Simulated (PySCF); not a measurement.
Magnetic susceptibility: SMILES [H]/P=C(/C)CC, C4H9P

Cartesian coordinates in Å; atom numbers follow the order of the lines, from 1:
```xyz
14

C    -1.1992   -1.0957   -0.3589
C    -0.8165    0.1609    0.4269
C     0.4996    0.7041   -0.0466
C     1.7113    0.1786    0.6536
P     0.6771    1.7926   -1.3163
H    -2.1561   -1.4801   -0.0140
H    -0.4480   -1.8720   -0.2325
H    -1.2778   -0.8653   -1.4196
H    -1.6046    0.9072    0.2980
H    -0.7503   -0.0860    1.4894
H     1.7358   -0.9113    0.6063
H     1.6879    0.4593    1.7084
H     2.6250    0.5692    0.2095
H    -0.6915    1.9454   -1.5867
```

Method: PySCF 2.14.0, GIAO B3LYP/pcSseg-1 magnetisability, rotational g tensor and spin-rotation constants, non-relativistic, gas phase. Geometry: GFN2-xTB, dihedral held. The dihedral C1–C2–C3–C4 is held at 270°.

Problem. What are the magnetisability and the molar susceptibility?

Solution. Isotropic -967 × 10⁻³⁰ J/T², or -58.2 × 10⁻⁶ cm³/mol; principal values -1095, -921, -884 × 10⁻³⁰ J/T², anisotropy 195 × 10⁻³⁰ J/T² (root of half the summed squared differences of the principal values). The susceptibility is in cgs units.

Problem. Split it along the inertial axes a, b, c into diamagnetic and paramagnetic parts about the centre of mass, with the quadrupole moment.

Solution. 
| axis | χ (10⁻⁶ cm³/mol) | diamagnetic (10⁻⁶ cm³/mol) | paramagnetic (10⁻⁶ cm³/mol) | summed x² of all electrons (Å²) | quadrupole Θ (D Å) |
| --- | --- | --- | --- | --- | --- |
| a | -56.2 | -337.7 | 281.6 | 99.8 | -3.05 |
| b | -54.6 | -511.9 | 457.3 | 58.8 | +3.71 |
| c | -63.9 | -673.0 | 609.1 | 20.8 | -0.65 |

Anisotropies 2χaa − χbb − χcc = +6.2 and 2χbb − χaa − χcc = +10.8 × 10⁻⁶ cm³/mol. Θ is traceless in Buckingham's convention.

Problem. And the rotational g tensor?

Solution. 
```
axis  rotational constant (GHz)        g  nuclear part  electronic part
   a                     5.2382  -0.0362        0.6567          -0.6929
   b                     2.8508  -0.0271        0.5853          -0.6125
   c                     2.1046  -0.0083        0.5939          -0.6022
```
Asymmetric top; isotopes 12C, 1H, 31P; no vibrational averaging.

Time and hardware: the PySCF run behind this (14 atoms in its input) took 14 s on one thread of Arm Neoverse V1, with a peak memory of 0.7 GiB. The host was shared, so the time is rough.
